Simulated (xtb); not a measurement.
C2H5O2, charge +1, quintet, at a GFN2-xTB geometry of the parent state (a higher spin typed on purpose: for a closed-shell molecule this is an excited state); GFN1-xTB (xtb 6.7.1).

xtb was given this input:
```
$ xtb mol.xyz --gfn 1 --chrg 1 --uhf 4 --json

# file mol.xyz
9

C     -0.05075687     0.03312616    -0.00106988
O      0.11377432     1.30478316    -0.05777828
O     -1.23877575    -0.41055690     0.02708311
H     -1.95695509     0.25637179     0.00329567
C      1.04903561    -0.93384435     0.03298616
H      2.03083415    -0.46821058     0.00540150
H      0.96274621    -1.55815232     0.92681972
H      0.94995395    -1.63357894    -0.80169884
H      1.02375979     1.65406907    -0.07975445
```

Problem. Write the output that xtb gives for this input, abridged.

Solution. 
```
   ID    Z sym.   atoms
    1    6 C      1, 5
    2    8 O      2, 3
    3    1 H      4, 6-9

           -------------------------------------------------
          |                Calculation Setup                |
           -------------------------------------------------

           -------------------------------------------------
          |                 G F N 1 - x T B                 |
           -------------------------------------------------

          ...................................................
          :                      SETUP                      :
          :.................................................:
          :  # basis functions                  26          :
          :  # atomic orbitals                  26          :
          :  # shells                           18          :
          :  # electrons                        24          :
          :  # halogen bonds                     0          :
          :  max. iterations                   250          :
          :  Hamiltonian                  GFN1-xTB          :
          :  restarted?                      false          :
          :  GBSA solvation                  false          :
          :  PC potential                    false          :
          :  electronic temp.          300.0000000     K    :
          :  accuracy                    1.0000000          :
          :  -> integral cutoff          0.2500000E+02      :
          :  -> integral neglect         0.1000000E-07      :
          :  -> SCF convergence          0.1000000E-05 Eh   :
          :  -> wf. convergence          0.2000000E-04 e    :
          :  Broyden damping             0.4000000          :
          :  net charge                          1          :
          :  unpaired electrons                  4          :
          ...................................................

 iter      E             dE          RMSdq      gap      omega  full diag
   1    -15.2796850 -0.152797E+02  0.659E+00    1.06       0.0  T
   2    -15.1814160  0.982690E-01  0.455E+00    1.19       1.0  T
   3    -14.8260429  0.355373E+00  0.452E+00    0.12       1.0  T
   4    -15.2917410 -0.465698E+00  0.167E+00    1.09       1.0  T
   5    -15.3191889 -0.274478E-01  0.161E+00    1.02       1.0  T
   6    -15.3336167 -0.144278E-01  0.115E+00    0.82       1.0  T
   7    -15.3362775 -0.266078E-02  0.976E-01    0.82       1.0  T
   8    -15.3387005 -0.242299E-02  0.545E-01    0.85       1.0  T
   9    -15.3404929 -0.179245E-02  0.138E-01    0.80       1.0  T
  10    -15.3407094 -0.216464E-03  0.680E-02    0.84       1.0  T
  11    -15.3407613 -0.518932E-04  0.125E-02    0.85       2.7  T
  12    -15.3407585  0.276636E-05  0.146E-02    0.85       2.3  T
  13    -15.3407622 -0.366876E-05  0.532E-03    0.85       6.3  T
  14    -15.3407622 -0.517323E-07  0.370E-03    0.85       9.0  T
  15    -15.3407623 -0.552645E-07  0.491E-04    0.85      67.9  T
  16    -15.3407623 -0.122263E-08  0.233E-04    0.85     142.8  T
  17    -15.3407623 -0.216767E-09  0.657E-05    0.85     507.1  T
  18    -15.3407623 -0.655582E-10  0.420E-06    0.85    7927.9  T

   *** convergence criteria satisfied after 18 iterations ***

         :::::::::::::::::::::::::::::::::::::::::::::::::::::
         ::                     SUMMARY                     ::
         :::::::::::::::::::::::::::::::::::::::::::::::::::::
         :: total energy             -15.195442695233 Eh    ::
         :: gradient norm              0.135686893566 Eh/a0 ::
         :: HOMO-LUMO gap              0.850744105275 eV    ::
         ::.................................................::
         :: SCC energy               -15.340762288030 Eh    ::
         :: -> electrostatic           0.176515924756 Eh    ::
         :: repulsion energy           0.147301031339 Eh    ::
         :: dispersion energy         -0.001981438542 Eh    ::
         :: halogen bond corr.         0.000000000000 Eh    ::
[...]
         2        2.0000           -1.0810675             -29.4173
         3        2.0000           -0.9690354             -26.3688
         4        2.0000           -0.9457079             -25.7340
         5        2.0000           -0.9145521             -24.8862
         6        2.0000           -0.8938850             -24.3239
         7        2.0000           -0.8777393             -23.8845
         8        2.0000           -0.8271579             -22.5081
         9        2.0000           -0.8100566             -22.0428
        10        1.6261           -0.7965415             -21.6750
        11        1.3739           -0.7955618             -21.6483
        12        1.0000           -0.7856108             -21.3776
        13        1.0000           -0.5193178             -14.1314
        14        1.0000           -0.3821097             -10.3977 (HOMO)
        15                         -0.3508454              -9.5470 (LUMO)
        16                         -0.3478508              -9.4655
        17                         -0.3070908              -8.3564
        18                         -0.2924786              -7.9587
        19                         -0.1224349              -3.3316
        20                         -0.0372442              -1.0135
        21                         -0.0237135              -0.6453
        22                          0.0360656               0.9814
        23                          0.0821021               2.2341
        24                          0.1705257               4.6402
        25                          0.2542842               6.9194
        26                          0.2863222               7.7912
      -------------------------------------------------------------
                  HL-Gap            0.0312643 Eh            0.8507 eV
             Fermi-level           -0.5812746 Eh          -15.8173 eV

  Mulliken/CM5 charges         n(s)   n(p)   n(d)
     1C     0.45006  0.48889   0.859  2.691  0.000
     2O    -0.34853 -0.55186   1.685  4.664  0.000
     3O    -0.39502 -0.59440   1.668  4.727  0.000
     4H     0.47910  0.65011   0.521  0.000  0.000
     5C     0.25883  0.11860   1.228  2.513  0.000
     6H     0.00485  0.05989   0.995  0.000  0.000
     7H     0.09203  0.14664   0.908  0.000  0.000
     8H     0.09203  0.14664   0.908  0.000  0.000
     9H     0.36665  0.53550   0.633  0.000  0.000

Wiberg/Mayer (AO) data.
largest (>0.10) Wiberg bond orders for each atom

 ---------------------------------------------------------------------------
     #   Z sym  total        # sym  WBO       # sym  WBO       # sym  WBO
 ---------------------------------------------------------------------------
     1   6 C    3.216 --     3 O    1.201     2 O    1.201     5 C    0.719
     2   8 O    2.231 --     1 C    1.201     9 H    0.736     5 C    0.152
     3   8 O    2.111 --     1 C    1.201     4 H    0.721
     4   1 H    0.767 --     3 O    0.721
     5   6 C    3.020 --     6 H    0.732     1 C    0.719     7 H    0.656
                             8 H    0.656     2 O    0.152
     6   1 H    1.146 --     5 C    0.732     7 H    0.164     8 H    0.164
     7   1 H    1.094 --     5 C    0.656     6 H    0.164     8 H    0.147
     8   1 H    1.094 --     5 C    0.656     6 H    0.164     7 H    0.147
     9   1 H    0.955 --     2 O    0.736
 ---------------------------------------------------------------------------

Topologies differ in total number of bonds
Writing topology from bond orders to xtbtopo.mol

 dipole moment from electron density (au)
     X       Y       Z
   0.6752   0.0364  -0.0066  total (Debye):    1.719

           -------------------------------------------------
          | TOTAL ENERGY              -15.195442695233 Eh   |
          | GRADIENT NORM               0.135686893566 Eh/α |
          | HOMO-LUMO GAP               0.850744105275 eV   |
           -------------------------------------------------

normal termination of xtb
```
